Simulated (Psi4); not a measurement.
**B3LYP/6-31G(d) (spherical functions) run of C6H8 (cis-2,3,4-hexatriene)**

What is the vertical ionisation energy of C6H8 (cis-2,3,4-hexatriene) at B3LYP/6-31G* (spherical functions)? 

The calculation is run with Psi4 1.11.

1 further run of the same task is left out (set aside as unsound or not needed).

**1. The structure to begin with**

C6H8 has 14 atoms, charge 0, and is taken as a singlet. As SMILES, `CC=C=C=CC`. Geometry: relaxed at PBE0-D4/def2-TZVP.

Bond lengths: C1–C2 1.493 Å, C2–C3 1.314 Å, C3–C4 1.264 Å, C4–C5 1.314 Å, C5–C6 1.493 Å, C1–H7 1.095 Å, C1–H8 1.090 Å, C1–H9 1.095 Å, C2–H10 1.089 Å, C5–H11 1.089 Å, C6–H12 1.095 Å, C6–H13 1.095 Å, C6–H14 1.090 Å. Some angles: C1–C2–C3 124.7°, C2–C3–C4 179.8°, C3–C4–C5 179.8°, C4–C5–C6 124.7°, C1–C2–H10 117.1°, C3–C2–H10 118.2°, C2–C1–H7 110.7°, C2–C1–H8 111.4°, C2–C1–H9 110.7°, C4–C5–H11 118.2°.

**2. The energy at B3LYP/6-31G(d) (spherical functions)**

Input file job.json:

```json
{
  "schema_name": "qcschema_input",
  "schema_version": 1,
  "molecule": {
    "schema_name": "qcschema_molecule",
    "schema_version": 2,
    "symbols": ["C", "C", "C", "C", "C", "C", "H", "H", "H", "H", "H", "H", "H", "H"],
    "geometry": [5.2005074, 1.22210478, 0.56489583, 3.62778283, -1.08613899, 0.96228634, 1.18073868, -1.21605766, 0.56570841, -1.17389787, -1.33467577, 0.18232078, -3.62101761, -1.45149864, -0.21790432, -5.20562856, 0.69787586, -1.1281665, 6.69528076, 0.8597309, -0.81906399, 4.05909392, 2.80161347, -0.10062792, 6.13781156, 1.78067003, 2.32287025, 4.59594622, -2.77500612, 1.62930297, -4.57995913, -3.23770556, 0.13481306, -6.6998728, 1.13396796, 0.23494965, -6.14404765, 0.21327449, -2.90736254, -4.07271885, 2.39186415, -1.42404092],
    "molecular_charge": 0,
    "molecular_multiplicity": 1,
    "fix_symmetry": "c1",
    "fix_com": true,
    "fix_orientation": true
  },
  "driver": "energy",
  "model": {
    "method": "b3lyp",
    "basis": "6-31G*"
  },
  "keywords": {
    "reference": "rks",
    "puream": true,
    "e_convergence": 1e-09,
    "d_convergence": 1e-08,
    "scf_type": "pk",
    "dft_radial_points": 99,
    "dft_spherical_points": 590,
    "scf_properties": ["MULLIKEN_CHARGES", "MAYER_INDICES", "DIPOLE"]
  }
}
```

Started as:

```bash
$ psi4 --qcschema job.json -n 1 --memory 2200MB
```

stdout:

```text
[...]
  Running in c1 symmetry.
[...]
  Nuclear repulsion =  191.198299645233533
[...]
  Multiplicity = 1
[...]
  Nalpha       = 22
  Nbeta        = 22
[...]
    Number of basis functions: 100
[...]
   @RKS iter   1:  -232.96212808386792   -4.00883e-01   8.26655e-03 ADIIS/DIIS
[...]
   @RKS iter  12:  -233.36451229987398   -7.95808e-13   1.28161e-09 DIIS
[...]
    Orbital Energies [Eh]
    ---------------------
    Doubly Occupied:
       1A    -10.192766     2A    -10.192758     3A    -10.182656
       4A    -10.181365     5A    -10.176253     6A    -10.176249
       7A     -0.806257     8A     -0.779439     9A     -0.716682
      10A     -0.659209    11A     -0.605651    12A     -0.493049
      13A     -0.477226    14A     -0.418283    15A     -0.416952
      16A     -0.413880    17A     -0.413540    18A     -0.374550
      19A     -0.374000    20A     -0.320646    21A     -0.245385
      22A     -0.214925
[...]
  @RKS Final Energy:  -233.36451229987398
   => Energetics <=
    Nuclear Repulsion Energy =            191.1982996452335328
    One-Electron Energy =                -690.7803582204594477
    Two-Electron Energy =                 294.9706605382222619
    DFT Exchange-Correlation Energy =     -28.7531142628702909
    Empirical Dispersion Energy =           0.0000000000000000
    VV10 Nonlocal Energy =                  0.0000000000000000
    Total Energy =                       -233.3645122998739510
[...]
 Multipole Moments:
 ------------------------------------------------------------------------------------
     Multipole            Electronic (a.u.)      Nuclear  (a.u.)        Total (a.u.)
 ------------------------------------------------------------------------------------
 L = 1.  Multiply by 2.5417464519 to convert [e a0] to [Debye]
 Dipole X            :         -0.0428010            0.0424433           -0.0003577
 Dipole Y            :         15.9739424          -15.8419332            0.1320092
 Dipole Z            :         -4.6843396            4.6456838           -0.0386558
 Magnitude           :                                                    0.1375530
[...]
  Mulliken Charges: (a.u.)
   Center  Symbol    Alpha    Beta     Spin     Total
       1     C     3.23366  3.23366  0.00000 -0.46732
       2     C     3.19012  3.19012  0.00000 -0.38023
       3     C     2.89308  2.89308  0.00000  0.21384
       4     C     2.89309  2.89309  0.00000  0.21382
       5     C     3.19011  3.19011  0.00000 -0.38022
       6     C     3.23366  3.23366  0.00000 -0.46733
       7     H     0.42006  0.42006  0.00000  0.15988
       8     H     0.41889  0.41889  0.00000  0.16221
       9     H     0.42006  0.42006  0.00000  0.15987
      10     H     0.42412  0.42412  0.00000  0.15175
      11     H     0.42412  0.42412  0.00000  0.15175
[...]
```

The result, in JSON:

```text
{
 "driver": "energy",
 "model": {
  "method": "b3lyp",
  "basis": "6-31G*"
 },
 "success": true,
 "return_result": -233.36451229987398,
 "properties": {
  "calcinfo_nbasis": 100,
  "calcinfo_nmo": 100,
  "calcinfo_nalpha": 22,
  "calcinfo_nbeta": 22,
  "calcinfo_natom": 14,
  "nuclear_repulsion_energy": 191.19829964523353,
  "return_energy": -233.36451229987398,
  "scf_one_electron_energy": -690.7803582204594,
  "scf_two_electron_energy": 294.97066053822226,
  "scf_xc_energy": -28.75311426287029,
  "scf_dipole_moment": [-0.00035772508727482943, 0.13200923083052984, -0.03865578440430717],
  "scf_total_energy": -233.36451229987398,
  "scf_iterations": 12
 }
}
```

It took 40 s on 1 thread of Intel Xeon Platinum 8259CL at 2.50GHz (Skylake/Cascade Lake), shared host; peak memory 1.3 GiB.

**3. The doublet cation: energy and forces at UB3LYP/6-31G(d) (spherical functions)**

Input file calc.in:

```
memory 2200 MB

molecule m {
  1 2
  C      2.751990     0.646710     0.298930
  C      1.919740    -0.574760     0.509220
  C      0.624820    -0.643510     0.299360
  C     -0.621200    -0.706280     0.096480
  C     -1.916160    -0.768100    -0.115310
  C     -2.754700     0.369300    -0.597000
  H      3.542990     0.454950    -0.433430
  H      2.147980     1.482550    -0.053250
  H      3.247990     0.942290     1.229210
  H      2.432070    -1.468470     0.862190
  H     -2.423610    -1.713320     0.071340
  H     -3.545420     0.600070     0.124330
  H     -3.251290     0.112860    -1.538510
  H     -2.155190     1.265720    -0.753570
  symmetry c1
  no_reorient
  no_com
}

set basis 6-31G*
set reference uks
set puream true
set e_convergence 1e-09
set d_convergence 1e-08
set scf_type pk
set dft_radial_points 99
set dft_spherical_points 590
set maxiter 100

energy_value, wavefunction = gradient('b3lyp', return_wfn=True)
oeprop(wavefunction, 'LOWDIN_CHARGES', 'DIPOLE', 'QUADRUPOLE')
```

Started as:

```bash
$ psi4 -i calc.in -o calc.out -n 1
```

calc.out, shortened:

```text
[...]
  Running in c1 symmetry.
[...]
  Nuclear repulsion =  191.198299632381037
[...]
  Multiplicity = 2
[...]
  Nalpha       = 22
  Nbeta        = 21
[...]
    Number of basis functions: 100
[...]
   @UKS iter   1:  -232.80922279545788   -2.47978e-01   6.87920e-03 DIIS/ADIIS
[...]
   @UKS iter  13:  -233.07055534394703   -2.07478e-12   4.52720e-09 DIIS
[...]
   @S^2 Observed:                7.644715434E-01
[...]
  @UKS Final Energy:  -233.07055534394703
   => Energetics <=
    Nuclear Repulsion Energy =            191.1982996323810369
    One-Electron Energy =                -681.3657141703533853
    Two-Electron Energy =                 285.5842547650287315
    DFT Exchange-Correlation Energy =     -28.4873955710033862
    Empirical Dispersion Energy =           0.0000000000000000
    VV10 Nonlocal Energy =                  0.0000000000000000
    Total Energy =                       -233.0705553439470350
[...]
  -Total Gradient:
     Atom            X                  Y                   Z
    ------   -----------------  -----------------  -----------------
       1        0.012009705177    -0.001771232721     0.002659649001
       2       -0.057803137120    -0.008056996571    -0.007904233136
       3        0.083614751070     0.004042251619     0.013665277468
       4       -0.083608589327    -0.004384078185    -0.013560848213
       5        0.057827701185    -0.002228425072     0.010913144072
       6       -0.012004523677    -0.002984093559    -0.001248493704
       7       -0.003745834999     0.003702795059     0.000484555129
       8        0.000420688335    -0.001539344701     0.000526037632
       9       -0.003031405683     0.002536946138    -0.003515527011
      10       -0.001595942689     0.002588940469    -0.001051132924
      11        0.001583176538     0.002755089144    -0.000516128716
      12        0.003728232101     0.002870716746    -0.002417333856
[...]
```

Wall time 83 s (1 thread of Intel Xeon Platinum 8259CL at 2.50GHz (Skylake/Cascade Lake), shared host); peak memory 1.3 GiB.

**4. Outcome**

At B3LYP/6-31G* (spherical functions):

| quantity | value |
| --- | --- |
| singlet C6H8: total energy | -233.36451 Eh |
| singlet C6H8: dipole moment | 0.35 D |
| singlet C6H8: HOMO energy | -5.85 eV |
| singlet C6H8: LUMO energy | -0.84 eV |
| singlet C6H8: HOMO–LUMO gap | 5.00 eV |
| doublet cation: total energy | -233.07056 Eh |
| doublet cation: HOMO energy (highest over α and β) | -12.51 eV |
| doublet cation: LUMO energy (lowest over α and β) | -10.14 eV |
| doublet cation: ⟨S²⟩ | 0.764 |
| doublet cation: largest force on an atom | 4.362 eV/Å |
| vertical ionisation energy (to the doublet cation) | 7.999 eV |

**Reading.** Removing an electron at fixed nuclei costs 8.00 eV (772 kJ/mol). The negative HOMO energy of the first species, 5.85 eV, lies 2.15 eV below that difference.
